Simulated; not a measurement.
Transverse phonon frequency at L of fcc Sr at several levels of theory

No measured value is used here.

| level (code) | value (cm⁻¹) | cell (Å³/atom) |
|---|---|---|
| LDA | 50 | 48.60 |
| PBEsol | 49 | 51.95 |
| r²SCAN | … | 56.77 |

Q: Fill in the missing entries.

A: 
- r²SCAN, value (cm⁻¹): 46

Each level is taken at its own relaxed cell. Cutoffs differ between the levels. The program's density-functional and Hartree–Fock values are scalar-relativistic unless marked +SOC, with PAW data made under PBE.
